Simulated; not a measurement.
# Nudged elastic band run: ClFH₃Si

Input:

```yaml
crystal:
  periodic: [false, false, false]
  atoms:
    - { symbol: Si, position_ang: [-0.238743, 0.18268, 0.303767] }
    - { symbol: Cl, position_ang: [-1.980829, 0.15012, 1.393399] }
    - { symbol: H, position_ang: [1.281675, 0.273204, 1.984333] }
    - { symbol: H, position_ang: [-0.420743, 1.154578, -0.837779] }
    - { symbol: H, position_ang: [0.06571, -1.204273, -0.195383] }
    - { symbol: F, position_ang: [1.29433, -0.556309, 2.453063] }
magnetization:
  spin_polarized: true
  initial_magnetization: 1
basis:
  gaussian: { orbitals: def2-SVP }
hamiltonian:
  xc: lda
neb:
  order_check: false
  images: 7
  f_tol: 0.03
  max_iterations: 60
  final_atoms:
    - { symbol: Si, position_ang: [-0.14941794, -0.00842828, 0.89762698] }
    - { symbol: Cl, position_ang: [-2.20134945, -0.11408167, 1.09567431] }
    - { symbol: H, position_ang: [1.6277581, 0.09205524, 0.3168502] }
    - { symbol: H, position_ang: [0.08444255, 1.31810197, 0.22094341] }
    - { symbol: H, position_ang: [0.21245133, -1.27461095, 0.16406991] }
    - { symbol: F, position_ang: [0.42751541, -0.01303631, 2.4062352] }
  initial_path:
    images:
      - { positions_ang: [[-0.238743, 0.18268, 0.303767], [-1.980829, 0.15012, 1.393399], [1.281675, 0.273204, 1.984333], [-0.420743, 1.154578, -0.837779], [0.06571, -1.204273, -0.195383], [1.29433, -0.556309, 2.453063]] }
      - { positions_ang: [[-0.118531, 0.18087355, 0.24138441], [-1.59450537, 0.03362164, 1.6155982], [1.36451449, 0.3743787, 1.5039079], [-0.47645663, 1.1628318, -0.75616582], [0.09263974, -1.16260749, -0.33492367], [0.73373877, -0.5890982, 2.83159898]] }
      - { positions_ang: [[0.00168099, 0.17906709, 0.17900183], [-1.20818174, -0.08287673, 1.8377974], [1.44735399, 0.47555341, 1.0234828], [-0.53217025, 1.17108559, -0.67455264], [0.11956947, -1.12094197, -0.47446434], [0.17314754, -0.62188739, 3.21013495]] }
      - { positions_ang: [[0.12189299, 0.17726064, 0.11661924], [-0.82185811, -0.19937509, 2.05999659], [1.53019348, 0.57672811, 0.5430577], [-0.58788388, 1.17933939, -0.59293946], [0.14649921, -1.07927646, -0.614005], [-0.38744369, -0.65467659, 3.58867093]] }
      - { positions_ang: [[0.24210499, 0.17545418, 0.05423666], [-0.43553448, -0.31587345, 2.28219579], [1.61303298, 0.67790282, 0.0626326], [-0.64359751, 1.18759318, -0.51132628], [0.17342894, -1.03761094, -0.75354567], [-0.94803492, -0.68746578, 3.9672069]] }
      - { positions_ang: [[0.14422425, 0.12948357, 0.26508424], [-0.87698822, -0.26542551, 1.98556542], [1.61671426, 0.53144092, 0.126187], [-0.46158749, 1.22022038, -0.32825885], [0.18318454, -1.09686094, -0.52414178], [-0.60414734, -0.51885842, 3.57696397]] }
      - { positions_ang: [[0.04634352, 0.08351295, 0.47593182], [-1.31844197, -0.21497756, 1.68893505], [1.62039554, 0.38497903, 0.1897414], [-0.27957748, 1.25284757, -0.14519143], [0.19294014, -1.15611094, -0.29473788], [-0.26025976, -0.35025105, 3.18672105]] }
      - { positions_ang: [[-0.05153721, 0.03754233, 0.6867794], [-1.75989571, -0.16452961, 1.39230468], [1.62407682, 0.23851714, 0.2532958], [-0.09756746, 1.28547477, 0.03787599], [0.20269573, -1.21536095, -0.06533398], [0.08362783, -0.18164368, 2.79647812]] }
      - { positions_ang: [[-0.14941794, -0.00842828, 0.89762698], [-2.20134945, -0.11408167, 1.09567431], [1.6277581, 0.09205524, 0.3168502], [0.08444255, 1.31810197, 0.22094341], [0.21245133, -1.27461095, 0.16406991], [0.42751541, -0.01303631, 2.4062352]] }
```

Run as:

```bash
$ dft run input.yaml --threads 1 --pin off --max-ram 2048MiB --backend cpu --events-out ev --progress --plain --runs-dir out
```

Output, in part (warnings, iteration lines):

```
NEB end point (image 0): max|allowed force component| = 2.656e-2 eV/Å (the criterion of neb.relax_end_points is 1.000e-2)
NEB end point (image 8): max|allowed force component| = 1.523e-2 eV/Å (the criterion of neb.relax_end_points is 1.000e-2)
NEB iter   1: max|band force component| = 6.529e0 eV/Å  barrier→ = 3.9349 eV  barrier← = 4.4364 eV  Δτ_max = 0.2000 Å  (440 SCF iters)
NEB iter   2: max|band force component| = 4.098e0 eV/Å  barrier→ = 2.6536 eV  barrier← = 3.1551 eV  Δτ_max = 0.2000 Å  (237 SCF iters)
NEB iter   3: max|band force component| = 2.335e0 eV/Å  barrier→ = 2.3408 eV  barrier← = 2.8423 eV  Δτ_max = 0.2000 Å  (232 SCF iters)
NEB iter   4: max|band force component| = 1.518e0 eV/Å  barrier→ = 2.0982 eV  barrier← = 2.5998 eV  Δτ_max = 0.2000 Å  (226 SCF iters)
NEB iter   5: max|band force component| = 2.691e0 eV/Å  barrier→ = 1.9354 eV  barrier← = 2.4369 eV  Δτ_max = 0.1013 Å  (226 SCF iters)
NEB iter   6: max|band force component| = 7.400e-1 eV/Å  barrier→ = 1.8916 eV  barrier← = 2.3931 eV  Δτ_max = 0.2000 Å  (204 SCF iters)
NEB iter   7: max|band force component| = 9.332e-1 eV/Å  barrier→ = 1.8317 eV  barrier← = 2.3332 eV  Δτ_max = 0.2000 Å  (221 SCF iters)
NEB iter   8: max|band force component| = 1.890e0 eV/Å  barrier→ = 1.7410 eV  barrier← = 2.2425 eV  Δτ_max = 0.1009 Å  (222 SCF iters)
NEB iter   9: max|band force component| = 2.178e0 eV/Å  barrier→ = 1.7058 eV  barrier← = 2.2073 eV  Δτ_max = 0.1006 Å  (210 SCF iters)
NEB iter  10: max|band force component| = 1.203e0 eV/Å  barrier→ = 1.6738 eV  barrier← = 2.1753 eV  Δτ_max = 0.2000 Å  (210 SCF iters)
NEB iter  11: max|band force component| = 1.313e0 eV/Å  barrier→ = 1.6389 eV  barrier← = 2.1404 eV  Δτ_max = 0.1019 Å  (227 SCF iters)
NEB iter  12: max|band force component| = 1.111e0 eV/Å  barrier→ = 1.7103 eV  barrier← = 2.2119 eV  Δτ_max = 0.1005 Å  (206 SCF iters)
NEB iter  13: max|band force component| = 1.049e0 eV/Å  barrier→ = 1.8410 eV  barrier← = 2.3426 eV  Δτ_max = 0.1005 Å  (207 SCF iters)
NEB iter  14: max|band force component| = 1.610e0 eV/Å  barrier→ = 1.9445 eV  barrier← = 2.4461 eV  Δτ_max = 0.1006 Å  (212 SCF iters)
NEB iter  15: max|band force component| = 1.817e0 eV/Å  barrier→ = 1.9573 eV  barrier← = 2.4588 eV  Δτ_max = 0.2000 Å  (214 SCF iters)
NEB iter  16: max|band force component| = 2.951e0 eV/Å  barrier→ = 1.7405 eV  barrier← = 2.2420 eV  Δτ_max = 0.1006 Å  (228 SCF iters)
NEB iter  17: max|band force component| = 1.376e0 eV/Å  barrier→ = 1.5449 eV  barrier← = 2.0464 eV  Δτ_max = 0.2000 Å  (214 SCF iters)
NEB iter  18: max|band force component| = 2.312e0 eV/Å  barrier→ = 1.0940 eV  barrier← = 1.5955 eV  Δτ_max = 0.1006 Å  (226 SCF iters)
NEB iter  19: max|band force component| = 2.073e0 eV/Å  barrier→ = 0.8661 eV  barrier← = 1.3677 eV  Δτ_max = 0.0506 Å  (217 SCF iters)
NEB iter  20: max|band force component| = 1.808e0 eV/Å  barrier→ = 0.7416 eV  barrier← = 1.2432 eV  Δτ_max = 0.0509 Å  (202 SCF iters)
NEB iter  21: max|band force component| = 1.536e0 eV/Å  barrier→ = 0.6219 eV  barrier← = 1.1234 eV  Δτ_max = 0.1013 Å  (203 SCF iters)
NEB iter  22: max|band force component| = 1.563e0 eV/Å  barrier→ = 0.2955 eV  barrier← = 0.7971 eV  Δτ_max = 0.2000 Å  (204 SCF iters)
NEB iter  23: max|band force component| = 2.533e0 eV/Å  barrier→ = 0.1615 eV  barrier← = 0.6631 eV  Δτ_max = 0.1019 Å  (213 SCF iters)
NEB iter  24: max|band force component| = 1.269e0 eV/Å  barrier→ = 0.1766 eV  barrier← = 0.6781 eV  Δτ_max = 0.2000 Å  (198 SCF iters)
NEB iter  25: max|band force component| = 1.661e0 eV/Å  barrier→ = 0.1731 eV  barrier← = 0.6746 eV  Δτ_max = 0.2000 Å  (208 SCF iters)
NEB iter  26: max|band force component| = 1.889e0 eV/Å  barrier→ = 0.1426 eV  barrier← = 0.6442 eV  Δτ_max = 0.2000 Å  (205 SCF iters)
NEB iter  27: max|band force component| = 1.870e0 eV/Å  barrier→ = 0.0397 eV  barrier← = 0.5412 eV  Δτ_max = 0.2000 Å  (207 SCF iters)
NEB iter  28: max|band force component| = 1.846e0 eV/Å  barrier→ = 0.1072 eV  barrier← = 0.6087 eV  Δτ_max = 0.2000 Å  (206 SCF iters)
NEB iter  29: max|band force component| = 1.840e0 eV/Å  barrier→ = 0.1350 eV  barrier← = 0.6365 eV  Δτ_max = 0.2000 Å  (203 SCF iters)
NEB iter  30: max|band force component| = 2.079e0 eV/Å  barrier→ = 0.1184 eV  barrier← = 0.6199 eV  Δτ_max = 0.2000 Å  (210 SCF iters)
NEB iter  31: max|band force component| = 1.852e0 eV/Å  barrier→ = 0.0595 eV  barrier← = 0.5611 eV  Δτ_max = 0.2000 Å  (195 SCF iters)
NEB iter  32: max|band force component| = 1.694e0 eV/Å  barrier→ = 0.2993 eV  barrier← = 0.8008 eV  Δτ_max = 0.2000 Å  (193 SCF iters)
NEB iter  33: max|band force component| = 1.553e0 eV/Å  barrier→ = 0.7010 eV  barrier← = 1.2026 eV  Δτ_max = 0.2000 Å  (195 SCF iters)
NEB iter  34: max|band force component| = 1.215e0 eV/Å  barrier→ = 1.0764 eV  barrier← = 1.5779 eV  Δτ_max = 0.2000 Å  (209 SCF iters)
NEB iter  35: max|band force component| = 1.122e0 eV/Å  barrier→ = 1.0823 eV  barrier← = 1.5839 eV  Δτ_max = 0.1980 Å  (209 SCF iters)
NEB iter  36: max|band force component| = 8.098e-1 eV/Å  barrier→ = 0.8656 eV  barrier← = 1.3672 eV  Δτ_max = 0.1993 Å  (205 SCF iters)
NEB iter  37: max|band force component| = 8.408e-1 eV/Å  barrier→ = 0.6479 eV  barrier← = 1.1494 eV  Δτ_max = 0.2000 Å  (199 SCF iters)
NEB iter  38: max|band force component| = 8.295e-1 eV/Å  barrier→ = 0.2954 eV  barrier← = 0.7969 eV  Δτ_max = 0.2000 Å  (194 SCF iters)
NEB iter  39: max|band force component| = 1.097e0 eV/Å  barrier→ = 0.0497 eV  barrier← = 0.5513 eV  Δτ_max = 0.1011 Å  (191 SCF iters)
NEB iter  40: max|band force component| = 4.975e-1 eV/Å  barrier→ = -0.0966 eV  barrier← = 0.4049 eV  CI = image 1  Δτ_max = 0.2000 Å  (189 SCF iters)
NEB iter  41: max|band force component| = 1.359e0 eV/Å  barrier→ = 0.0552 eV  barrier← = 0.5567 eV  CI = image 1  Δτ_max = 0.2000 Å  (191 SCF iters)
NEB iter  42: max|band force component| = 2.370e0 eV/Å  barrier→ = 0.4354 eV  barrier← = 0.9369 eV  CI = image 1  Δτ_max = 0.1965 Å  (180 SCF iters)
NEB iter  43: max|band force component| = 8.722e-1 eV/Å  barrier→ = 0.3964 eV  barrier← = 0.8979 eV  CI = image 1  Δτ_max = 0.2000 Å  (189 SCF iters)
NEB iter  44: max|band force component| = 1.454e0 eV/Å  barrier→ = 0.6035 eV  barrier← = 1.1051 eV  CI = image 1  Δτ_max = 0.0994 Å  (191 SCF iters)
NEB iter  45: max|band force component| = 5.560e-1 eV/Å  barrier→ = 0.5083 eV  barrier← = 1.0099 eV  CI = image 1  Δτ_max = 0.1969 Å  (177 SCF iters)
NEB iter  46: max|band force component| = 2.171e-1 eV/Å  barrier→ = 0.4901 eV  barrier← = 0.9916 eV  CI = image 1  Δτ_max = 0.1969 Å  (187 SCF iters)
NEB iter  47: max|band force component| = 2.692e-1 eV/Å  barrier→ = 0.4859 eV  barrier← = 0.9874 eV  CI = image 1  Δτ_max = 0.1007 Å  (185 SCF iters)
NEB iter  48: max|band force component| = 1.369e-1 eV/Å  barrier→ = 0.4812 eV  barrier← = 0.9827 eV  CI = image 1  Δτ_max = 0.1006 Å  (185 SCF iters)
NEB iter  49: max|band force component| = 1.134e-1 eV/Å  barrier→ = 0.4766 eV  barrier← = 0.9781 eV  CI = image 1  Δτ_max = 0.1003 Å  (187 SCF iters)
NEB iter  50: max|band force component| = 1.145e-1 eV/Å  barrier→ = 0.4715 eV  barrier← = 0.9730 eV  CI = image 1  Δτ_max = 0.1017 Å  (179 SCF iters)
NEB iter  51: max|band force component| = 3.120e-1 eV/Å  barrier→ = 0.4676 eV  barrier← = 0.9691 eV  CI = image 1  Δτ_max = 0.0506 Å  (187 SCF iters)
NEB iter  52: max|band force component| = 1.479e-1 eV/Å  barrier→ = 0.4648 eV  barrier← = 0.9664 eV  CI = image 1  Δτ_max = 0.1026 Å  (187 SCF iters)
NEB iter  53: max|band force component| = 1.403e-1 eV/Å  barrier→ = 0.4638 eV  barrier← = 0.9653 eV  CI = image 1  Δτ_max = 0.1006 Å  (184 SCF iters)
NEB iter  54: max|band force component| = 2.219e-1 eV/Å  barrier→ = 0.4632 eV  barrier← = 0.9647 eV  CI = image 1  Δτ_max = 0.0502 Å  (184 SCF iters)
NEB iter  55: max|band force component| = 1.248e-1 eV/Å  barrier→ = 0.4628 eV  barrier← = 0.9644 eV  CI = image 1  Δτ_max = 0.0503 Å  (181 SCF iters)
NEB iter  56: max|band force component| = 3.994e-2 eV/Å  barrier→ = 0.4627 eV  barrier← = 0.9642 eV  CI = image 1  Δτ_max = 0.1013 Å  (182 SCF iters)
NEB iter  57: max|band force component| = 1.323e-1 eV/Å  barrier→ = 0.4626 eV  barrier← = 0.9642 eV  CI = image 1  Δτ_max = 0.0502 Å  (186 SCF iters)
NEB iter  58: max|band force component| = 1.302e-1 eV/Å  barrier→ = 0.4626 eV  barrier← = 0.9641 eV  CI = image 1  Δτ_max = 0.0502 Å  (183 SCF iters)
NEB iter  59: max|band force component| = 9.721e-2 eV/Å  barrier→ = 0.4626 eV  barrier← = 0.9641 eV  CI = image 1  Δτ_max = 0.0496 Å  (182 SCF iters)
NEB iter  60: max|band force component| = 3.770e-2 eV/Å  barrier→ = 0.4626 eV  barrier← = 0.9641 eV  CI = image 1  Δτ_max = 0.0168 Å  (175 SCF iters)
Error: NEB band did not converge after 60 iterations: max|band force component| = 3.77e-2 eV/Å (threshold 3.0e-2); raise `neb.max_iterations` in a new run, which can start from the last band evaluated (`neb.initial_path`, with `crystal.atoms` and `neb.final_atoms` set to its first and last images), …
```

It did not converge within its limit. The band didn't meet its force threshold, so its energies are provisional: the largest band force was still 0.04 eV/Å, and over the last iterations the top stayed at 0.46 eV. Neighbouring images lie up to 2.1 Å apart, so the band is torn or far too coarse.

Final band (atoms are numbered from 1 in the order of the input):

```
image  path coordinate (Å)  energy (eV)  H3–F6 (Å)  Si1–F6 (Å)
    0                 0.00         0.00       0.95        2.74
    1                 0.89         0.46       1.22        1.96
    2                 3.00        -0.49       2.62        1.61
    3                 5.11        -0.43       2.37        1.62
    4                 7.22        -0.41       2.39        1.62
    5                 9.34        -0.44       2.65        1.61
    6                11.46        -0.38       2.43        1.63
    7                13.57        -0.47       2.52        1.61
    8                15.69        -0.50       2.41        1.62
```

The run took 6.8 min on 1 thread of AMD EPYC 7R43 64-Core Processor (Zen 3), with other jobs on the host, peak memory 0.14 GiB.
